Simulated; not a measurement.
Born–Oppenheimer molecular dynamics of H$_{8}$Si$_{2}$ (10 atoms, charge 0, multiplicity 1). It starts at the highest image of a converged band. Of that band: Beside the main top the profile has a ripple of under 15 meV (maxima at images 4, 7), which may be a very shallow well or noise. Neighbouring images differ by up to 2.6 eV, so the band resolves the path poorly. A vibrational analysis at the climbing image gives one clearly imaginary mode, 1587i cm⁻¹: a first-order saddle point.

The calculation used RKS revPBE-D4/def2-SVP.

```yaml
ensemble: NVE (velocity Verlet)
time_step: 0.5 fs
steps_asked: 200
starting_velocities_drawn_for: 300 K
seed: 7378
```

First frame:

```xyz
10
Properties=species:S:1:pos:R:3
Si -0.097 -0.048 -0.014
H 0.392 -0.663 1.572
H 0.978 0.999 0.145
H -1.012 0.586 -1.091
H 0.199 -1.413 -0.572
Si -2.542 0.148 1.081
H -3.240 -0.646 0.012
H -3.084 -0.236 2.441
H -2.739 1.621 0.853
H -0.752 -0.349 1.461
```

**Question.** How far do the bonds stretch over the last three quarters of this one trajectory? (Pairs bonded in most of those frames.)

**Answer.** 
| bond | mean (Å) | spread (Å) | shortest | longest |
| --- | --- | --- | --- | --- |
| Si1–H2 | 1.546 | 0.113 | 1.37 | 1.71 |
| Si1–H3 | 1.518 | 0.035 | 1.46 | 1.58 |
| Si1–H4 | 1.506 | 0.034 | 1.45 | 1.56 |
| Si1–H5 | 1.516 | 0.016 | 1.49 | 1.54 |
| Si6–H7 | 1.520 | 0.059 | 1.42 | 1.62 |
| Si6–H8 | 1.528 | 0.052 | 1.44 | 1.62 |
| Si6–H9 | 1.512 | 0.047 | 1.43 | 1.58 |
| Si6–H10 | 1.539 | 0.115 | 1.36 | 1.72 |

Mean temperature of the second half: 2516 K. The conserved energy stayed within 0.35 meV per atom of its start (net change 0.013 meV per atom), so the integration is sound. The kinetic energy rose, since the run started high on the potential surface and went downhill. It ends in pieces (H4Si + H4Si), so much of that is their flight and rotation, not heat. A run of 0.1 ps of so small a system gives no equilibrium averages. The orbitals stay closed-shell, which can raise the energy where a bond breaks towards radicals; this wasn't checked here.

Run time: 2.2 min on 1 thread of AMD EPYC 9R45 96-Core Processor (Zen 5) (shared host), peak memory 0.17 GiB.
